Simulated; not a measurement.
Input (B3LYP-D3(BJ)/def2-TZVP):

Input:
```yaml
crystal:
  periodic: [false, false, false]
  atoms:
    - {symbol: N, position_ang: [-0.07414428, 0.56129702, -0.06331797]}
    - {symbol: N, position_ang: [0.01790076, -0.86244794, -0.11777560]}
    - {symbol: H, position_ang: [0.28058920, 1.01929307, 0.80367353]}
    - {symbol: H, position_ang: [-1.06885526, 0.82394096, -0.18838796]}
    - {symbol: H, position_ang: [-0.52950875, -1.31246864, 0.60998444]}
    - {symbol: H, position_ang: [0.97866351, -1.18885065, -0.07606709]}
    - {symbol: H, position_ang: [0.44403029, 0.94787012, -0.87332532]}
basis:
  gaussian:
    orbitals: def2-TZVP
hamiltonian:
  xc: b3lyp
  dispersion: d3bj
total_charge: 1
relax: {f_tol: 0.002, max_steps: 150}
```

Output:

```
Functional definition: B3LYP
integrals: 0.02 GiB planned
530 factors; their error is unknown
mean field: 0.20 GiB planned
mean field evaluation 1: about -3040.2645 eV, gradient 8.9e1 eV
mean field evaluation 2: about -3027.6723 eV, gradient 1.1e2 eV
mean field evaluation 4: about -3054.7179 eV, gradient 3.7e0 eV
mean field evaluation 8: about -3054.7291 eV, gradient 3.2e-2 eV
mean field -3054.72910680 eV, -112.2592241052 hartree, gradient 2.3e-5 eV, S^2 0.000000; 0 other end points of the search recorded, 0 dependent functions left out
the calculation of the forces begins
reference -3054.72926724 eV, -112.2592300014 hartree; 9, 9 occupied and 83, 83 virtual orbitals, 530 factors
relax step   1: F+E_penalty+E_count = -3054.84716003 eV  Δ(F+E_penalty+E_count) = +0.000e0 eV  max|allowed force component| = 5.951e-1 eV/Å  Δτ_max = 0.0000 Å  (24 SCF iters, accepted)
these checks for a lower state are left out or cut short: starts, cluster_reference, orbital_swaps, neighbouring_geometries, increment
integrals: 0.02 GiB planned
530 factors; their error is unknown
mean field: 0.20 GiB planned
mean field evaluation 16: about -3054.7650 eV, gradient 8.3e-3 eV
mean field -3054.75321622 eV, -112.2601101100 hartree, gradient 1.4e-5 eV, S^2 0.000000; 0 other end points of the search recorded, 0 dependent functions left out
the calculation of the forces begins
reference -3054.75337596 eV, -112.2601159804 hartree; 9, 9 occupied and 83, 83 virtual orbitals, 530 factors
relax step   2: F+E_penalty+E_count = -3054.87161726 eV  Δ(F+E_penalty+E_count) = -2.446e-2 eV  max|allowed force component| = 4.438e-1 eV/Å  Δτ_max = 0.0241 Å  (29 SCF iters, accepted)
these checks for a lower state are left out or cut short: starts, cluster_reference, orbital_swaps, neighbouring_geometries, increment
integrals: 0.02 GiB planned
530 factors; their error is unknown
mean field: 0.20 GiB planned
mean field -3054.75854600 eV, -112.2603059758 hartree, gradient 1.4e-5 eV, S^2 0.000000; 0 other end points of the search recorded, 0 dependent functions left out
the calculation of the forces begins
reference -3054.75870543 eV, -112.2603118348 hartree; 9, 9 occupied and 83, 83 virtual orbitals, 530 factors
relax step   3: F+E_penalty+E_count = -3054.87705990 eV  Δ(F+E_penalty+E_count) = -5.443e-3 eV  max|allowed force component| = 1.893e-1 eV/Å  Δτ_max = 0.0155 Å  (30 SCF iters, accepted)
these checks for a lower state are left out or cut short: starts, cluster_reference, orbital_swaps, neighbouring_geometries, increment
integrals: 0.02 GiB planned
530 factors; their error is unknown
mean field: 0.20 GiB planned
mean field evaluation 32: about -3054.7593 eV, gradient 1.3e-4 eV
mean field -3054.75929522 eV, -112.2603335090 hartree, gradient 1.4e-5 eV, S^2 0.000000; 0 other end points of the search recorded, 0 dependent functions left out
the calculation of the forces begins
reference -3054.75945466 eV, -112.2603393683 hartree; 9, 9 occupied and 83, 83 virtual orbitals, 530 factors
relax step   4: F+E_penalty+E_count = -3054.87775015 eV  Δ(F+E_penalty+E_count) = -6.902e-4 eV  max|allowed force component| = 4.150e-2 eV/Å  Δτ_max = 0.0053 Å  (29 SCF iters, accepted)
these checks for a lower state are left out or cut short: starts, cluster_reference, orbital_swaps, neighbouring_geometries, increment
integrals: 0.02 GiB planned
530 factors; their error is unknown
mean field: 0.20 GiB planned
mean field -3054.75935706 eV, -112.2603357816 hartree, gradient 1.4e-5 eV, S^2 0.000000; 0 other end points of the search recorded, 0 dependent functions left out
the calculation of the forces begins
reference -3054.75951650 eV, -112.2603416409 hartree; 9, 9 occupied and 83, 83 virtual orbitals, 530 factors
relax step   5: F+E_penalty+E_count = -3054.87784799 eV  Δ(F+E_penalty+E_count) = -9.784e-5 eV  max|allowed force component| = 1.141e-2 eV/Å  Δτ_max = 0.0026 Å  (30 SCF iters, accepted)
these checks for a lower state are left out or cut short: starts, cluster_reference, orbital_swaps, neighbouring_geometries, increment
integrals: 0.02 GiB planned
530 factors; their error is unknown
mean field: 0.20 GiB planned
mean field -3054.75936620 eV, -112.2603361175 hartree, gradient 1.4e-5 eV, S^2 0.000000; 0 other end points of the search recorded, 0 dependent functions left out
the calculation of the forces begins
reference -3054.75952563 eV, -112.2603419765 hartree; 9, 9 occupied and 83, 83 virtual orbitals, 530 factors
relax step   6: F+E_penalty+E_count = -3054.87785396 eV  Δ(F+E_penalty+E_count) = -5.976e-6 eV  max|allowed force component| = 1.921e-3 eV/Å  Δτ_max = 0.0004 Å  (30 SCF iters, accepted)
integrals: 0.02 GiB planned
530 factors; their error is unknown
mean field: 0.20 GiB planned
mean field evaluation 64: about -3054.7594 eV, gradient 3.2e-2 eV
mean field -3054.75936620 eV, -112.2603361175 hartree, gradient 1.4e-5 eV, S^2 0.000000; 1 other end points of the search recorded, 0 dependent functions left out
the calculation of the forces begins
reference -3054.75952563 eV, -112.2603419765 hartree; 9, 9 occupied and 83, 83 virtual orbitals, 530 factors
Total energy: -3054.87801340 eV, -112.2646963216 hartree
Atom 0 at    -0.075714     0.552864    -0.068328 Å, force    -0.000063     0.001135     0.000105 eV/Å
Atom 1 at     0.006004    -0.885937    -0.148475 Å, force    -0.000837     0.001202    -0.001921 eV/Å
Atom 2 at     0.281520     0.981020     0.797320 Å, force    -0.000049     0.000219    -0.000165 eV/Å
Atom 3 at    -1.056748     0.826761    -0.187202 Å, force     0.000228    -0.000168     0.000051 eV/Å
Atom 4 at    -0.524450    -1.279484     0.624433 Å, force     0.000763    -0.001048     0.000687 eV/Å
Atom 5 at     0.982139    -1.155826    -0.059216 Å, force     0.000152    -0.001124     0.001136 eV/Å
Atom 6 at     0.435924     0.949237    -0.863747 Å, force    -0.000194    -0.000217     0.000106 eV/Å
Dipole moment:     0.080240     0.545854     0.275522 e Å
```
